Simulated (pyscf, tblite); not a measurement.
**Routes from H₃C–InH–CH₃ + HF**

Candidate steps break at most two bonds and form at most two. Each was searched with GFN2-xTB (tblite) first. Structures and frequencies: ωB97X-D3(BJ)/def2-SVP in PySCF. Energies: ωB97M-D3(BJ)/def2-TZVP, eV, from the separated reactants, singlet surface; ΔG‡ with ideal gas, 1 atm, RRHO with modes under 100 cm⁻¹ raised to 100, one conformer, R ln 2 for chiral ones without a mode under 150 cm⁻¹.

| products | type | ΔE‡ | ΔE | ΔG‡ 298 K | ΔG‡ 900 K | ν‡ (cm⁻¹) |
|---|---|---|---|---|---|---|
| H₃C–In(CH₃)–F + H₂ | four-centre exchange | 0.03 | -0.78 | 0.43 | 1.33 | 929i |
| CH₄ + H₃C–InH–F | four-centre exchange | 0.09 | -1.24 | 0.48 | 1.39 | 968i |

Row 1: On the reactant side the descent ends in a complex, 0.33 eV under the separated species and 0.28 eV under the saddle at ωB97X-D3(BJ)/def2-TZVP. Row 2: On the reactant side the descent ends in a complex (not fully relaxed), 0.29 eV under the separated species and 0.34 eV under the saddle at ωB97X-D3(BJ)/def2-TZVP. On the product side the descent ends in a complex, 0.19 eV under the separated species and 1.46 eV under the saddle at ωB97X-D3(BJ)/def2-TZVP. 

Candidates for which no direct saddle was found, with how the search ended (this doesn't prove that none exists):
- H₃C–F + H₃C–InH₂: search ended on a saddle between other species

Plain bond fissions and candidates not yet searched are not listed, and one of them may be faster. Each barrier is that of the saddle found; lower ones may exist. Elements past Kr carry the def2 core potentials, without spin-orbit coupling.
